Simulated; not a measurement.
## Anti-La2O3-type Mg3Sb2

Calculation: PBEsol (PAW).

Numerical settings: plane-wave cutoff 520 eV, 12×12×6 k mesh (along the axes of the cell as run), scalar-relativistic PAW data made under PBE.

Cell (relaxed at this level):

Mg3Sb2 is modelled in the trigonal space group P-3m1 (No. 164), Pearson symbol hP5. Lattice parameters: a = b = 4.5503 Å, c = 7.1820 Å, α = β = 90.00°, γ = 120.00°. Mg1 on 1a is coordinated by 6 Sb at 3.081 Å (octahedral). Mg2 on 2d is surrounded by 4 Sb at 2.821–2.933 Å (tetrahedral). Sb on 2d is coordinated by 4 Mg at 2.821–2.933 Å and 3 Mg at 3.081 Å. (Neighbours: up to the widest gap in distance over summed covalent radii, below 1.35, at either atom; cation-cation and far metal-metal contacts left out.)

| Quantity | Value |
|---|---|
| elastic constant C11 | 76.4 GPa |
| elastic constant C12 | 39.2 GPa |
| elastic constant C13 | 23.4 GPa |
| elastic constant C33 | 81.3 GPa |
| elastic constant C44 | 17.7 GPa |
| elastic constant C66 | 18.6 GPa |
| Voigt–Reuss–Hill bulk modulus | 45.0 GPa |
| Voigt–Reuss–Hill shear modulus (Hill average) | 19.5 GPa |
| Young modulus | 51.2 GPa |
| Poisson ratio | 0.310 |

Elastic constants are with the ions relaxed.

Spin–orbit coupling is not included.

Static lattice: no zero-point or thermal effects.

It cost about 15 core-minutes (a rough figure) of CPU time.
